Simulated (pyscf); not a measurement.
Elementary routes open to H₃Si–SiH₂–SiH₃ + H• in the gas phase (doublet surface):
A. •H₂Si–SiH₂–SiH₃ + H₂ (H–Si broken; H–H formed)
B. H₃Si–SiH•–SiH₃ + H₂ (H–Si broken; H–H formed)

Optimised with ωB97X-D3(BJ)/def2-SVP in PySCF.

Problem. Rank the routes by free-energy barrier at 900 K, lowest first, for ωB97M-D3(BJ)/def2-TZVP energies (ideal gas, 1 atm, RRHO with modes under 100 cm⁻¹ raised to 100, one conformer and one saddle per route, with no extra weight for route A's larger number of equivalent hydrogens, R ln 2 for chiral ones without a mode under 150 cm⁻¹).

Solution. B (83.2 kJ/mol), A (89.0 kJ/mol)

Route B has the lowest barrier for a single saddle, by 5.8 kJ/mol. This doesn't settle which route is faster overall: A can take any of six terminal hydrogens, B only two central ones, and at 900 K that statistical advantage can outweigh the gap. The most stable products are those of B (ΔG = -89.5 kJ/mol), so the lower barrier leads to the more stable products. At 298 K B still has the lowest barrier. Only these routes are compared; each barrier is that of the saddle found, and lower ones may exist.
